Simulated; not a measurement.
# C3H2O: geometry and frequencies at several levels

Aim: geometry and frequencies at several levels, for C3H2O, with the cost of each level.

Computed with an electronic-structure code (the levels named in each step, unless a step's input says otherwise).

## (1) Starting point

Bond lengths: C1–C2 1.198 Å, C3–O4 1.134 Å, C1–H5 1.050 Å, C2–H6 1.051 Å. Angles: C1–C2–H6 175.6°, C2–C1–H5 172.9°.

Structure file:

```xyz
6

C    -0.6616    0.2778   -1.2777
C     0.4948    0.3064   -1.5878
C    -0.4480   -0.4789    1.0172
O     0.4725   -0.1166    1.5709
H    -1.7010    0.2877   -1.1276
H     1.5270    0.3088   -1.7836
```

## (2) A rough first relaxation, PBE-D4/def2-SVP

Input file input.yaml:

```yaml
crystal:
  periodic: [false, false, false]
  atoms:
    - { symbol: C, position_ang: [-0.66156, 0.27776, -1.27773] }
    - { symbol: C, position_ang: [0.4948, 0.30641, -1.58776] }
    - { symbol: C, position_ang: [-0.44804, -0.47886, 1.01723] }
    - { symbol: O, position_ang: [0.47249, -0.11663, 1.57087] }
    - { symbol: H, position_ang: [-1.70102, 0.28772, -1.12757] }
    - { symbol: H, position_ang: [1.52695, 0.30876, -1.78361] }
basis:
  gaussian: { orbitals: def2-SVP }
hamiltonian:
  xc: pbe
  dispersion: d4
relax:
  f_tol: 0.03
  max_steps: 200
```

The run is started by

```sh
$ dft run input.yaml --threads 2 --pin off --max-ram 5120MiB --backend cpu --events-out ev --progress --plain --runs-dir out
```

Output, cut to the lines that bear on the results:

```text
Warning: RAYON_NUM_THREADS=2 ignored (pool sized by the plan → 2); use --threads N
[...]
Functional definition: PBE
[...]
733 factors; their error is unknown
[...]
mean field -5176.99058341 eV, -190.2508948500 hartree, gradient 3.3e-5 eV, S^2 0.000000; 0 other end points of the search recorded, 0 dependent functions left out
[...]
reference -5176.99060671 eV, -190.2508957063 hartree; 14, 14 occupied and 52, 52 virtual orbitals, 733 factors
relax step   1: F+E_penalty+E_count = -5177.07674499 eV  Δ(F+E_penalty+E_count) = +0.000e0 eV  max|allowed force component| = 1.326e0 eV/Å  Δτ_max = 0.0000 Å  (27 SCF iters, accepted)
[...]
relax step   5: F+E_penalty+E_count = -5177.38550300 eV  Δ(F+E_penalty+E_count) = -1.616e-2 eV  max|allowed force component| = 1.686e-1 eV/Å  Δτ_max = 0.0960 Å  (29 SCF iters, accepted)
[...]
relax step   9: F+E_penalty+E_count = -5177.39684708 eV  Δ(F+E_penalty+E_count) = -1.048e-4 eV  max|allowed force component| = 3.322e-2 eV/Å  Δτ_max = 0.0059 Å  (26 SCF iters, accepted)
[...]
relax step  13: F+E_penalty+E_count = -5177.39730178 eV  Δ(F+E_penalty+E_count) = -7.474e-5 eV  max|allowed force component| = 6.755e-2 eV/Å  Δτ_max = 0.0059 Å  (26 SCF iters, accepted)
[...]
relax step  17: F+E_penalty+E_count = -5177.39780711 eV  Δ(F+E_penalty+E_count) = -1.025e-4 eV  max|allowed force component| = 1.323e-1 eV/Å  Δτ_max = 0.0375 Å  (27 SCF iters, accepted)
[...]
relax step  18: F+E_penalty+E_count = -5177.39796228 eV  Δ(F+E_penalty+E_count) = -1.552e-4 eV  max|allowed force component| = 1.012e-1 eV/Å  Δτ_max = 0.0256 Å  (26 SCF iters, accepted)
[...]
relax step  19: F+E_penalty+E_count = -5177.39806743 eV  Δ(F+E_penalty+E_count) = -1.051e-4 eV  max|allowed force component| = 2.437e-2 eV/Å  Δτ_max = 0.0302 Å  (26 SCF iters, accepted)
733 factors; their error is unknown
[...]
mean field -5177.33139129 eV, -190.2634193086 hartree, gradient 2.3e-5 eV, S^2 0.000000; 1 other end points of the search recorded, 0 dependent functions left out
[...]
reference -5177.33141674 eV, -190.2634202441 hartree; 14, 14 occupied and 52, 52 virtual orbitals, 733 factors
Total energy: -5177.39809288 eV, -190.2658705469 hartree
Atom 0 at    -0.658008     0.308807    -1.547077 Å, force     0.009547     0.000960    -0.002668 eV/Å
Atom 1 at     0.518192     0.385305    -1.863019 Å, force    -0.007813    -0.002139     0.006272 eV/Å
Atom 2 at    -0.559523    -0.358682     1.634457 Å, force    -0.024373     0.001749    -0.010446 eV/Å
Atom 3 at     0.521354    -0.443200     1.991948 Å, force     0.024158    -0.001579     0.009081 eV/Å
Atom 4 at    -1.699972     0.240633    -1.264598 Å, force     0.001486     0.000325    -0.000164 eV/Å
Atom 5 at     1.561578     0.452297    -2.140281 Å, force    -0.003004     0.000684    -0.002076 eV/Å
Dipole moment:     0.061161     0.001646    -0.009963 e Å
```

It took 35 s on 2 threads of Intel Xeon at 2.50GHz (Skylake/Cascade Lake), shared host; peak memory 0.12 GiB.

Step by step:

```
step  energy from step 1 (eV)  largest force component (eV/Å)
   1                   0.0000                          1.3262
   2                  -0.2152                          1.0329
   3                  -0.2926                          0.4455
   4                  -0.2863                          2.0173
   5                  -0.3088                          0.1686
   6                  -0.3164                          0.1041
   7                  -0.3177                          0.4382
   8                  -0.3200                          0.0377
   9                  -0.3201                          0.0332
  10                  -0.1161                          5.5357
  11                  -0.3205                          0.0668
  12                  -0.3100                          1.4693
  13                  -0.3206                          0.0676
  14                  -0.3198                          0.4766
  15                  -0.3208                          0.1093
  16                  -0.3210                          0.0868
  17                  -0.3211                          0.1323
  18                  -0.3212                          0.1012
  19                  -0.3213                          0.0244
```

Step 1 is the start. Steps 4, 10, 12, 14 were tried and not accepted.

Before: Bond lengths: C1–C2 1.198 Å, C3–O4 1.134 Å, C1–H5 1.050 Å, C2–H6 1.051 Å. Angles: C1–C2–H6 175.6°, C2–C1–H5 172.9°.

After: Bond lengths: C1–C2 1.220 Å, C3–O4 1.142 Å, C1–H5 1.082 Å, C2–H6 1.082 Å. Angles: C1–C2–H6 179.8°, C2–C1–H5 179.9°.

## (3) Relaxation, HF/STO-3G

Input file input.yaml:

```yaml
crystal:
  periodic: [false, false, false]
  atoms:
    - { symbol: C, position_ang: [-0.65800832, 0.3088066, -1.54707673] }
    - { symbol: C, position_ang: [0.51819181, 0.38530518, -1.86301879] }
    - { symbol: C, position_ang: [-0.55952295, -0.35868237, 1.63445679] }
    - { symbol: O, position_ang: [0.52135351, -0.44319985, 1.99194787] }
    - { symbol: H, position_ang: [-1.6999716, 0.24063346, -1.26459827] }
    - { symbol: H, position_ang: [1.56157754, 0.45229699, -2.14028086] }
basis:
  gaussian: { orbitals: STO-3G }
hamiltonian:
  xc: hf
relax:
  f_tol: 0.002
  max_steps: 150
```

The run is started by

```sh
$ dft run input.yaml --threads 2 --pin off --max-ram 5120MiB --backend cpu --events-out ev --progress --plain --runs-dir out
```

Output, cut to the lines that bear on the results:

```text
Warning: RAYON_NUM_THREADS=2 ignored (pool sized by the plan → 2); use --threads N
[...]
Functional definition: HF
[...]
315 factors; integrals over basis functions are off by at most 1.5e-5 eV
[...]
mean field -5090.55503941 eV, -187.0744471963 hartree, gradient 3.2e-5 eV, S^2 0.000000; 0 other end points of the search recorded, 0 dependent functions left out
[...]
reference -5090.55503941 eV, -187.0744471963 hartree; 14, 14 occupied and 8, 8 virtual orbitals, 315 factors
relax step   1: F+E_penalty+E_count = -5090.55503941 eV  Δ(F+E_penalty+E_count) = +0.000e0 eV  max|allowed force component| = 6.258e0 eV/Å  Δτ_max = 0.0000 Å  (32 SCF iters, accepted)
[...]
relax step   5: F+E_penalty+E_count = -5090.76556846 eV  Δ(F+E_penalty+E_count) = -2.256e-2 eV  max|allowed force component| = 5.200e-1 eV/Å  Δτ_max = 0.0199 Å  (28 SCF iters, accepted)
[...]
315 factors; integrals over basis functions are off by at most 1.0e-5 eV
[...]
mean field -5090.76673944 eV, -187.0822270287 hartree, gradient 9.6e-6 eV, S^2 0.000000; 1 other end points of the search recorded, 0 dependent functions left out
[...]
reference -5090.76673944 eV, -187.0822270287 hartree; 14, 14 occupied and 8, 8 virtual orbitals, 315 factors
Total energy: -5090.76673944 eV, -187.0822270287 hartree
Atom 0 at    -0.680919     0.327547    -1.631357 Å, force     0.000581     0.000000    -0.000836 eV/Å
Atom 1 at     0.471999     0.374351    -1.815823 Å, force    -0.000465     0.000003     0.000786 eV/Å
Atom 2 at    -0.513415    -0.392344     1.755174 Å, force     0.000987    -0.000032     0.000204 eV/Å
Atom 3 at     0.614936    -0.426087     1.949663 Å, force    -0.000997     0.000030    -0.000192 eV/Å
Atom 4 at    -1.732216     0.284636    -1.462212 Å, force     0.000039     0.000009     0.000265 eV/Å
Atom 5 at     1.523235     0.417057    -1.984014 Å, force    -0.000145    -0.000010    -0.000228 eV/Å
Dipole moment:     0.022541     0.000192    -0.000183 e Å
```

It took 13 s on 2 threads of Intel Xeon at 2.50GHz (Skylake/Cascade Lake), shared host; peak memory 0.095 GiB.

Step by step:

| step | E - E(step 1) (eV) | largest force component (eV/Å) |
| --- | --- | --- |
| 1 | 0.0000 | 6.2578 |
| 2 | -0.1262 | 3.6536 |
| 3 | -0.0078 | 6.3846 |
| 4 | -0.1880 | 2.5135 |
| 5 | -0.2105 | 0.5200 |
| 6 | -0.2115 | 0.0757 |
| 7 | -0.2113 | 0.2349 |
| 8 | -0.2116 | 0.0141 |
| 9 | -0.2116 | 0.0141 |
| 10 | -0.2113 | 0.3217 |
| 11 | -0.2116 | 0.0846 |
| 12 | -0.2117 | 0.0474 |
| 13 | -0.2117 | 0.0216 |
| 14 | -0.2117 | 0.0143 |
| 15 | -0.2117 | 0.0058 |
| 16 | -0.2117 | 0.0051 |
| 17 | -0.2117 | 0.0010 |

Step 1 is the start. Steps 3, 7, 10 were tried and not accepted.

Before: Bond lengths: C1–C2 1.220 Å, C3–O4 1.142 Å, C1–H5 1.082 Å, C2–H6 1.082 Å. Angles: C1–C2–H6 179.8°, C2–C1–H5 179.9°.

After: Bond lengths: C1–C2 1.169 Å, C3–O4 1.145 Å, C1–H5 1.066 Å, C2–H6 1.065 Å. Angles: C1–C2–H6 180.0°, C2–C1–H5 179.9°.

## (4) Frequencies, HF/STO-3G

Input file input.yaml:

```yaml
crystal:
  periodic: [false, false, false]
  atoms:
    - { symbol: C, position_ang: [-0.68091921, 0.32754744, -1.6313575] }
    - { symbol: C, position_ang: [0.47199861, 0.3743513, -1.81582291] }
    - { symbol: C, position_ang: [-0.51341469, -0.39234398, 1.75517352] }
    - { symbol: O, position_ang: [0.614936, -0.42608717, 1.94966333] }
    - { symbol: H, position_ang: [-1.73221556, 0.28463588, -1.46221222] }
    - { symbol: H, position_ang: [1.52323484, 0.41705653, -1.98401422] }
basis:
  gaussian: { orbitals: STO-3G }
hamiltonian:
  xc: hf
phonons: {}
```

The run is started by

```sh
$ dft run input.yaml --threads 2 --pin off --max-ram 5120MiB --backend cpu --events-out ev --progress --plain --runs-dir out
```

Output, cut to the lines that bear on the results:

```text
Warning: RAYON_NUM_THREADS=2 ignored (pool sized by the plan → 2); use --threads N
[...]
[... 1 set-up line as earlier in the session ...]
[...]
315 factors; integrals over basis functions are off by at most 1.2e-5 eV
[...]
mean field -5090.76674380 eV, -187.0822271892 hartree, gradient 2.7e-5 eV, S^2 0.000000; 0 other end points of the search recorded, 0 dependent functions left out
[...]
reference -5090.76674380 eV, -187.0822271892 hartree; 14, 14 occupied and 8, 8 virtual orbitals, 315 factors
[...]
315 factors; integrals over basis functions are off by at most 1.2e-5 eV
[...]
mean field -5090.76609009 eV, -187.0822031657 hartree, gradient 2.0e-6 eV, S^2 0.000000; 0 other end points of the search recorded, 0 dependent functions left out
[...]
reference -5090.76609009 eV, -187.0822031657 hartree; 14, 14 occupied and 8, 8 virtual orbitals, 315 factors
[...]
315 factors; integrals over basis functions are off by at most 1.2e-5 eV
[...]
reference -5090.76673221 eV, -187.0822267633 hartree; 14, 14 occupied and 8, 8 virtual orbitals, 315 factors
WARN: phonons: 3 modes above zero are rigid motions of the cell's bodies and no vibrations: the zero-point energy, free energy, entropy and heat capacity leave them out. With what each would have added to F at 1000 K, by the weight of its row in the mesh: 0.52 cm⁻¹ (-0.620 eV; rigid [...]
Total energy: -5090.76674380 eV, -187.0822271892 hartree
Atom 0 at    -0.680919     0.327547    -1.631358 Å, force     0.000564     0.000002    -0.000843 eV/Å
Atom 1 at     0.471999     0.374351    -1.815823 Å, force    -0.000454    -0.000006     0.000826 eV/Å
Atom 2 at    -0.513415    -0.392344     1.755174 Å, force     0.000985    -0.000029     0.000191 eV/Å
Atom 3 at     0.614936    -0.426087     1.949663 Å, force    -0.000989     0.000035    -0.000215 eV/Å
Atom 4 at    -1.732216     0.284636    -1.462212 Å, force     0.000039     0.000009     0.000266 eV/Å
Atom 5 at     1.523235     0.417057    -1.984014 Å, force    -0.000144    -0.000010    -0.000225 eV/Å
Dipole moment:     0.022541     0.000192    -0.000184 e Å
Vibrations: 24.12 34.90 49.68 68.31 945.53 946.25 989.46 989.79 2462.16 2495.78 3850.31 4021.69 cm⁻¹, zero-point energy 1.046302 eV
```

Wall time 15 s (2 threads of Intel Xeon at 2.50GHz (Skylake/Cascade Lake), shared host); peak memory 0.08 GiB.

Harmonic frequencies (cm⁻¹; negative: imaginary): 24, 35, 50, 68, 946, 946, 989, 990, 2462, 2496, 3850, 4022.

## (5) Relaxation, HF/6-31G*

Input file input.yaml:

```yaml
crystal:
  periodic: [false, false, false]
  atoms:
    - { symbol: C, position_ang: [-0.65800832, 0.3088066, -1.54707673] }
    - { symbol: C, position_ang: [0.51819181, 0.38530518, -1.86301879] }
    - { symbol: C, position_ang: [-0.55952295, -0.35868237, 1.63445679] }
    - { symbol: O, position_ang: [0.52135351, -0.44319985, 1.99194787] }
    - { symbol: H, position_ang: [-1.6999716, 0.24063346, -1.26459827] }
    - { symbol: H, position_ang: [1.56157754, 0.45229699, -2.14028086] }
basis:
  gaussian: { orbitals: "6-31G*" }
hamiltonian:
  xc: hf
relax:
  f_tol: 0.002
  max_steps: 150
```

The run is started by

```sh
$ dft run input.yaml --threads 2 --pin off --max-ram 5120MiB --backend cpu --events-out ev --progress --plain --runs-dir out
```

Output, cut to the lines that bear on the results:

```text
Warning: RAYON_NUM_THREADS=2 ignored (pool sized by the plan → 2); use --threads N
[...]
[... 1 set-up line as earlier in the session ...]
[...]
690 factors; integrals over basis functions are off by at most 2.9e-4 eV
[...]
mean field -5157.92913808 eV, -189.5503996547 hartree, gradient 1.4e-5 eV, S^2 0.000000; 0 other end points of the search recorded, 0 dependent functions left out
[...]
reference -5157.92913808 eV, -189.5503996547 hartree; 14, 14 occupied and 50, 50 virtual orbitals, 690 factors
relax step   1: F+E_penalty+E_count = -5157.92913808 eV  Δ(F+E_penalty+E_count) = +0.000e0 eV  max|allowed force component| = 3.619e0 eV/Å  Δτ_max = 0.0000 Å  (32 SCF iters, accepted)
[...]
relax step   9: F+E_penalty+E_count = -5158.09654857 eV  Δ(F+E_penalty+E_count) = -2.027e-4 eV  max|allowed force component| = 7.215e-2 eV/Å  Δτ_max = 0.0486 Å  (25 SCF iters, accepted)
[...]
690 factors; integrals over basis functions are off by at most 2.6e-4 eV
mean field -5158.09821159 eV, -189.5566129915 hartree, gradient 2.1e-5 eV, S^2 0.000000; 1 other end points of the search recorded, 0 dependent functions left out
[...]
reference -5158.09821159 eV, -189.5566129915 hartree; 14, 14 occupied and 50, 50 virtual orbitals, 690 factors
Total energy: -5158.09821159 eV, -189.5566129915 hartree
Atom 0 at    -0.809892     0.375134    -1.858190 Å, force     0.000536    -0.000157     0.000728 eV/Å
Atom 1 at     0.361578     0.344202    -1.677566 Å, force    -0.000229     0.000113    -0.000515 eV/Å
Atom 2 at    -0.266700    -0.434130     1.959069 Å, force    -0.001122    -0.000034     0.000133 eV/Å
Atom 3 at     0.846864    -0.419364     1.923788 Å, force     0.001075     0.000031    -0.000120 eV/Å
Atom 4 at    -1.853915     0.403115    -2.021121 Å, force    -0.000034     0.000060    -0.000276 eV/Å
Atom 5 at     1.405685     0.316203    -1.514550 Å, force    -0.000226    -0.000013     0.000051 eV/Å
Dipole moment:    -0.058805     0.002902    -0.015430 e Å
```

It took 46 s on 2 threads of Intel Xeon at 2.50GHz (Skylake/Cascade Lake), shared host; peak memory 0.11 GiB.

Relaxation path:

| step | energy from step 1 (eV) | largest force component (eV/Å) |
| --- | --- | --- |
| 1 | 0.0000 | 3.6194 |
| 2 | -0.1618 | 0.8165 |
| 3 | -0.1396 | 2.4510 |
| 4 | -0.1651 | 0.4076 |
| 5 | -0.1636 | 0.8219 |
| 6 | -0.1667 | 0.1423 |
| 7 | -0.1671 | 0.0781 |
| 8 | -0.1672 | 0.0841 |
| 9 | -0.1674 | 0.0722 |
| 10 | -0.1675 | 0.0825 |
| 11 | -0.1677 | 0.0778 |
| 12 | -0.1679 | 0.1091 |
| 13 | -0.1679 | 0.2563 |
| 14 | -0.1681 | 0.0421 |
| 15 | -0.1683 | 0.1861 |
| 16 | -0.1684 | 0.0801 |
| 17 | -0.1686 | 0.0558 |
| 18 | -0.1687 | 0.0469 |
| 19 | -0.1688 | 0.0552 |
| 20 | -0.1688 | 0.1582 |
| 21 | -0.1689 | 0.0734 |
| 22 | -0.1690 | 0.0483 |
| 23 | -0.1690 | 0.0159 |
| 24 | -0.1690 | 0.0021 |
| 25 | -0.1690 | 0.0292 |
| 26 | -0.1690 | 0.0153 |
| 27 | -0.1690 | 0.0392 |
| 28 | -0.1691 | 0.0136 |
| 29 | -0.1691 | 0.0119 |
| 30 | -0.1691 | 0.0144 |
| 31 | -0.1691 | 0.0069 |
| 32 | -0.1691 | 0.0010 |
| 33 | -0.1691 | 0.0011 |

Step 1 is the start. Steps 3, 5, 13 were tried and not accepted.

Before: Bond lengths: C1–C2 1.220 Å, C3–O4 1.142 Å, C1–H5 1.082 Å, C2–H6 1.082 Å. Angles: C1–C2–H6 179.8°, C2–C1–H5 179.9°.

After: Bond lengths: C1–C2 1.186 Å, C3–O4 1.114 Å, C1–H5 1.057 Å, C2–H6 1.057 Å. Angles: C1–C2–H6 179.9°, C2–C1–H5 179.9°.

## (6) Frequencies, HF/6-31G*

Input file input.yaml:

```yaml
crystal:
  periodic: [false, false, false]
  atoms:
    - { symbol: C, position_ang: [-0.80989237, 0.37513376, -1.85819046] }
    - { symbol: C, position_ang: [0.36157754, 0.34420221, -1.67756583] }
    - { symbol: C, position_ang: [-0.2667002, -0.43413012, 1.95906911] }
    - { symbol: O, position_ang: [0.8468642, -0.41936419, 1.92378808] }
    - { symbol: H, position_ang: [-1.85391459, 0.40311523, -2.02112051] }
    - { symbol: H, position_ang: [1.40568542, 0.31620312, -1.51455037] }
basis:
  gaussian: { orbitals: "6-31G*" }
hamiltonian:
  xc: hf
phonons: {}
```

The run is started by

```sh
$ dft run input.yaml --threads 2 --pin off --max-ram 5120MiB --backend cpu --events-out ev --progress --plain --runs-dir out
```

Output, cut to the lines that bear on the results:

```text
Warning: RAYON_NUM_THREADS=2 ignored (pool sized by the plan → 2); use --threads N
[...]
[... 1 set-up line as earlier in the session ...]
[...]
687 factors; integrals over basis functions are off by at most 2.6e-4 eV
[...]
mean field -5158.09821410 eV, -189.5566130835 hartree, gradient 4.7e-5 eV, S^2 0.000000; 0 other end points of the search recorded, 0 dependent functions left out
[...]
reference -5158.09821410 eV, -189.5566130835 hartree; 14, 14 occupied and 50, 50 virtual orbitals, 687 factors
[...]
687 factors; integrals over basis functions are off by at most 2.6e-4 eV
[...]
mean field -5158.09768501 eV, -189.5565936401 hartree, gradient 2.7e-6 eV, S^2 0.000000; 0 other end points of the search recorded, 0 dependent functions left out
[...]
reference -5158.09768501 eV, -189.5565936401 hartree; 14, 14 occupied and 50, 50 virtual orbitals, 687 factors
[...]
687 factors; integrals over basis functions are off by at most 2.6e-4 eV
[...]
reference -5158.09820447 eV, -189.5566127297 hartree; 14, 14 occupied and 50, 50 virtual orbitals, 687 factors
WARN: phonons: 3 modes above zero are rigid motions of the cell's bodies and no vibrations: the zero-point energy, free energy, entropy and heat capacity leave them out. With what each would have added to F at 1000 K, by the weight of its row in the mesh: 0.01 cm⁻¹ (-0.959 eV; rigid [...]
Total energy: -5158.09821410 eV, -189.5566130835 hartree
Atom 0 at    -0.809892     0.375134    -1.858190 Å, force     0.000518    -0.000158     0.000728 eV/Å
Atom 1 at     0.361578     0.344202    -1.677566 Å, force    -0.000219     0.000108    -0.000492 eV/Å
Atom 2 at    -0.266700    -0.434130     1.959069 Å, force    -0.001140    -0.000034     0.000132 eV/Å
Atom 3 at     0.846864    -0.419364     1.923788 Å, force     0.001091     0.000037    -0.000152 eV/Å
Atom 4 at    -1.853915     0.403115    -2.021121 Å, force    -0.000036     0.000061    -0.000278 eV/Å
Atom 5 at     1.405685     0.316203    -1.514550 Å, force    -0.000215    -0.000015     0.000061 eV/Å
Dipole moment:    -0.058809     0.002902    -0.015430 e Å
Vibrations: 18.70 36.40 49.83 80.34 795.63 796.36 882.66 883.67 2244.43 2434.22 3605.50 3717.56 cm⁻¹, zero-point energy 0.963686 eV
```

Run time: 38 s. Hardware: 2 threads of Intel Xeon at 2.50GHz (Skylake/Cascade Lake), shared host; peak memory 0.11 GiB.

Harmonic frequencies (cm⁻¹; negative: imaginary): 19, 36, 50, 80, 796, 796, 883, 884, 2244, 2434, 3606, 3718.

(Continued in part 2 of 2.)
